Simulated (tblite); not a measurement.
A tight-binding relaxation on `O=C(F)C(=O)F` (oxalyl fluoride).

Computed with GFN2-xTB geometry optimisation, gas phase (tblite 0.8.0). Start geometry: from a force field or distance geometry. The command runs a driver script over a list of jobs; the input below is this job's line of settings and its coordinates in Å.

Command:
```bash
OMP_NUM_THREADS=1 python probes_run.py task.json out
```

Input:
```
{"job": {"kind": "relax", "xc": "GFN2-xTB", "basis": "xTB"}, "charge": 0, "multiplicity": 1}
O     -1.172800    -1.089500    -0.776100
C     -0.713200    -0.109500    -0.140000
F     -1.556100     0.825900     0.392100
C      0.722500     0.067800     0.086200
O      1.060700     1.091600     0.773900
F      1.661900    -0.784300    -0.357700
```

Output:
```
step      E/eV     max force
  0    -593.31573    7.116
  1    -593.44557    9.171
  2    -594.01150    2.319
  3    -594.09042    1.105
  4    -594.13651    1.154
  5    -594.14711    1.111
  6    -594.15537    0.181
  7    -594.15667    0.173
  8    -594.15881    0.208
  9    -594.16070    0.247
 10    -594.16288    0.220
 11    -594.16423    0.123
 12    -594.16489    0.077
 13    -594.16523    0.077
 14    -594.16555    0.062
 15    -594.16574    0.031
 16    -594.16579    0.015
 17    -594.16580    0.006
```

«max force» is the largest atomic force in eV/Å.

Problem. From which step on does the largest force stay under 0.1 eV/Å, and how much energy is left to gain from there?

Solution. From step 12 (0.077 eV/Å), 0.9 meV above the end.

In short: energy lowered by 19.6 kcal/mol over 17 steps; largest atomic force 0.006 eV/Å at the end.

Problem. Give the final coordinates.

Solution. 0.091 Å rms from the input after alignment:
```
atom  x, y, z in Å
O1    -1.1493   -1.0800   -0.7739
C2    -0.7302   -0.1656   -0.1661
F3    -1.5314    0.7743    0.3565
C4     0.7309    0.1655    0.1600
O5     1.1503    1.0797    0.7679
F6     1.5328   -0.7720   -0.3660
```

Hardware: one thread of an x86-64 server (shared host).
Labels such as C1 count atoms from 1, the log's own numbers from 0.
